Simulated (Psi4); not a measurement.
# SVWN5/aug-cc-pVDZ run of AlSiH4Cl (SMILES [SiH3][AlH][Cl])

What is the vertical ionisation energy of AlSiH4Cl at SVWN5/aug-cc-pVDZ? 

The calculation is run with Psi4 1.11.

2 further runs of the same task are left out: 2 set aside as unsound or not needed.

### 1 The molecule

AlSiH4Cl has 7 atoms, charge 0, and is taken as a singlet. As SMILES, `[SiH3][AlH][Cl]`. The coordinates come from a PBE0-D4/def2-TZVP relaxation.

Bond lengths: Si1–Al2 2.446 Å, Al2–Cl3 2.104 Å, Si1–H4 1.490 Å, Si1–H5 1.490 Å, Si1–H6 1.489 Å, Al2–H7 1.581 Å. Angles: Si1–Al2–Cl3 116.2°, Si1–Al2–H7 127.5°, Cl3–Al2–H7 116.3°, Al2–Si1–H4 110.2°, Al2–Si1–H5 110.2°, Al2–Si1–H6 112.2°, H4–Si1–H5 107.8°, H4–Si1–H6 108.2°, H5–Si1–H6 108.1°.

### 2 Energy and forces at SVWN5/aug-cc-pVDZ

alclh4si.xyz

```xyz
7
AlClH4Si
Si    -0.861200     0.582500    -0.311200
Al     1.094800    -0.612400     0.543100
Cl     1.783400    -2.223100    -0.622900
H     -2.012700    -0.351800    -0.455300
H     -0.567600     1.154700    -1.655100
H     -1.276600     1.696100     0.586300
H      1.901100    -0.314000     1.869500
```

job.py

```python
import psi4

psi4.set_memory('1600 MB')
psi4.set_num_threads(1)
psi4.set_output_file('psi4.out', False)

with open('alclh4si.xyz') as f:
    atoms = ''.join(f.readlines()[2:])
mol = psi4.geometry('0 1\n' + atoms + 'symmetry c1')

psi4.set_options({
    'basis': 'aug-cc-pVDZ',
    'reference': 'rks',
    'puream': True,
    'e_convergence': 1e-09,
    'd_convergence': 1e-08,
    'scf_type': 'pk',
    'dft_radial_points': 99,
    'dft_spherical_points': 590,
})

E, wfn = psi4.gradient('scf', dft_functional={"name": "SVWN5", "x_functionals": {"LDA_X": {}}, "c_functionals": {"LDA_C_VWN": {}}}, molecule=mol, return_wfn=True)
psi4.oeprop(wfn, 'WIBERG_LOWDIN_INDICES', 'QUADRUPOLE', 'LOWDIN_CHARGES', title='SCF')
print('gradient / Eh bohr^-1')
print(E.np.round(6))
print(f'energy = {wfn.energy():.10f} Eh')
```

Command:

```bash
$ python job.py
```

psi4.out:

```text
[...]
  Running in c1 symmetry.
[...]
  Nuclear repulsion =  164.989917891662685
[...]
  Multiplicity = 1
[...]
  Nalpha       = 24
  Nbeta        = 24
[...]
    Number of basis functions: 117
[...]
   @RKS iter   1:  -990.69349950889932   -2.67951e-01   3.63633e-03 ADIIS/DIIS
[...]
   @RKS iter  11:  -990.83987354728333   -7.27596e-12   4.98310e-09 DIIS
[...]
    Orbital Energies [Eh]
    ---------------------
    Doubly Occupied:
       1A   -100.305779     2A    -65.127286     3A    -55.167811
       4A     -9.134975     5A     -6.990640     6A     -6.987058
       7A     -6.985367     8A     -5.027125     9A     -3.947034
      10A     -3.468120    11A     -3.468098    12A     -3.467804
      13A     -2.582152    14A     -2.577257    15A     -2.573568
      16A     -0.743371    17A     -0.497055    18A     -0.395143
      19A     -0.325705    20A     -0.319928    21A     -0.310901
      22A     -0.303232    23A     -0.301918    24A     -0.248655
[...]
  @RKS Final Energy:  -990.83987354728333
   => Energetics <=
    Nuclear Repulsion Energy =            164.9899178916626852
    One-Electron Energy =               -1704.6946803941834787
    Two-Electron Energy =                 614.3404105436967484
    DFT Exchange-Correlation Energy =     -65.4755215884594293
    Empirical Dispersion Energy =           0.0000000000000000
    VV10 Nonlocal Energy =                  0.0000000000000000
    Total Energy =                       -990.8398735472833323
[...]
  -Total Gradient:
     Atom            X                  Y                   Z
    ------   -----------------  -----------------  -----------------
       1       -0.007379163261     0.004595498915    -0.003161552935
       2        0.007511035620    -0.007755558801    -0.000629752213
       3       -0.002850348603     0.006641153805     0.004797438957
       4        0.005273175158     0.004497260306     0.000761323391
       5       -0.001453135307    -0.002517066546     0.006350771346
       6        0.001670277511    -0.005106749238    -0.004388460260
       7       -0.002766930656    -0.000360537623    -0.003731377285
[...]
 Multipole Moments:
 ------------------------------------------------------------------------------------
     Multipole            Electronic (a.u.)      Nuclear  (a.u.)        Total (a.u.)
 ------------------------------------------------------------------------------------
 L = 1.  Multiply by 2.5417464519 to convert [e a0] to [Debye]
 Dipole X            :          5.6467647           -5.8517538           -0.2049892
 Dipole Y            :         -5.8098123            6.2194419            0.4096296
 Dipole Z            :         -0.4400800            0.7014783            0.2613982
 Magnitude           :                                                    0.5273955
 L = 2.  Multiply by 1.3450342976 to convert [e a0^2] to [Debye ang]
 Quadrupole XX       :       -283.5190547          251.4832494          -32.0358052
 Quadrupole XY       :        228.8577983         -226.8698771            1.9879211
[...]
```

The script printed:

```text
gradient / Eh bohr^-1
[[-0.007379  0.004595 -0.003162]
 [ 0.007511 -0.007756 -0.00063 ]
 [-0.00285   0.006641  0.004797]
 [ 0.005273  0.004497  0.000761]
 [-0.001453 -0.002517  0.006351]
 [ 0.00167  -0.005107 -0.004388]
 [-0.002767 -0.000361 -0.003731]]
energy = -990.8398735473 Eh
```

Wall time 71 s (1 thread of Intel Xeon Platinum 8488C (Sapphire Rapids), shared host); peak memory 0.77 GiB.

### 3 The doublet cation: a single-point energy at USVWN5/aug-cc-pVDZ

job.dat

```
memory 1.6 GB

molecule {
  1 2
  Si    -0.861200     0.582500    -0.311200
  Al     1.094800    -0.612400     0.543100
  Cl     1.783400    -2.223100    -0.622900
  H     -2.012700    -0.351800    -0.455300
  H     -0.567600     1.154700    -1.655100
  H     -1.276600     1.696100     0.586300
  H      1.901100    -0.314000     1.869500
  units angstrom
  symmetry c1
  no_reorient
  no_com
}

set {
  basis aug-cc-pVDZ
  reference uks
  puream true
  e_convergence 1e-09
  d_convergence 1e-08
  scf_type pk
  dft_radial_points 99
  dft_spherical_points 590
  maxiter 200
}

E, wfn = energy('scf', dft_functional={"name": "SVWN5", "x_functionals": {"LDA_X": {}}, "c_functionals": {"LDA_C_VWN": {}}}, return_wfn=True)
oeprop(wfn, 'LOWDIN_CHARGES', 'MAYER_INDICES', 'WIBERG_LOWDIN_INDICES')
```

Command:

```bash
$ psi4 -n 1 job.dat job.out
```

job.out:

```text
[...]
  Running in c1 symmetry.
[...]
  Nuclear repulsion =  164.989917891662685
[...]
  Multiplicity = 2
[...]
  Nalpha       = 24
  Nbeta        = 23
[...]
    Number of basis functions: 117
[...]
   @UKS iter   1:  -990.34140477344397    8.41438e-02   3.06210e-03 ADIIS/DIIS
[...]
   @UKS iter  14:  -990.48737263629732   -1.36424e-12   5.33719e-09 DIIS
[...]
   @S^2 Observed:                7.520305315E-01
[...]
    Orbital Energies [Eh]
    ---------------------
    Alpha Occupied:
       1A   -100.526899     2A    -65.352233     3A    -55.406079
       4A     -9.354134     5A     -7.209962     6A     -7.207511
       7A     -7.204368     8A     -5.251467     9A     -4.183302
      10A     -3.696755    11A     -3.690499    12A     -3.690387
      13A     -2.817201    14A     -2.813686    15A     -2.811576
      16A     -0.955505    17A     -0.712660    18A     -0.611405
      19A     -0.542267    20A     -0.518721    21A     -0.518524
      22A     -0.512639    23A     -0.503163    24A     -0.480645
    Alpha Virtual:
      25A     -0.312330    26A     -0.247003    27A     -0.241182
[...]
  @UKS Final Energy:  -990.48737263629732
   => Energetics <=
    Nuclear Repulsion Energy =            164.9899178916626852
    One-Electron Energy =               -1694.1465160144048241
    Two-Electron Energy =                 603.8414724086032948
    DFT Exchange-Correlation Energy =     -65.1722469221583935
    Empirical Dispersion Energy =           0.0000000000000000
    VV10 Nonlocal Energy =                  0.0000000000000000
    Total Energy =                       -990.4873726362973230
[...]
 Multipole Moments:
 ------------------------------------------------------------------------------------
     Multipole            Electronic (a.u.)      Nuclear  (a.u.)        Total (a.u.)
 ------------------------------------------------------------------------------------
 L = 1.  Multiply by 2.5417464519 to convert [e a0] to [Debye]
 Dipole X            :        -56.9966107           57.7077005            0.7110898
 Dipole Y            :         66.5714000          -66.9225720           -0.3511720
 Dipole Z            :         14.6537031          -14.2492909            0.4044122
 Magnitude           :                                                    0.8902358
[...]
```

Wall time 45 s (1 thread of Intel Xeon Platinum 8488C (Sapphire Rapids), shared host); peak memory 0.77 GiB.

### 4 Results

Level: SVWN5/aug-cc-pVDZ.

| quantity | value |
| --- | --- |
| singlet AlSiH4Cl: total energy | -990.83987 Eh |
| singlet AlSiH4Cl: dipole moment | 1.34 D |
| singlet AlSiH4Cl: HOMO energy | -6.77 eV |
| singlet AlSiH4Cl: LUMO energy | -3.00 eV |
| singlet AlSiH4Cl: HOMO–LUMO gap | 3.77 eV |
| singlet AlSiH4Cl: largest force on an atom | 0.556 eV/Å |
| doublet cation: total energy | -990.48737 Eh |
| doublet cation: HOMO energy (highest over α and β) | -13.08 eV |
| doublet cation: LUMO energy (lowest over α and β) | -12.43 eV |
| doublet cation: ⟨S²⟩ | 0.752 |
| vertical ionisation energy (to the doublet cation) | 9.592 eV |

What this shows: The vertical ionisation energy comes to 9.59 eV (925 kJ/mol). The largest force (singlet AlSiH4Cl) is 0.56 eV/Å: the shape isn't a stationary point for this species at this level. −ε(HOMO) before ionisation, 6.77 eV, is 2.83 eV below this ionisation energy.
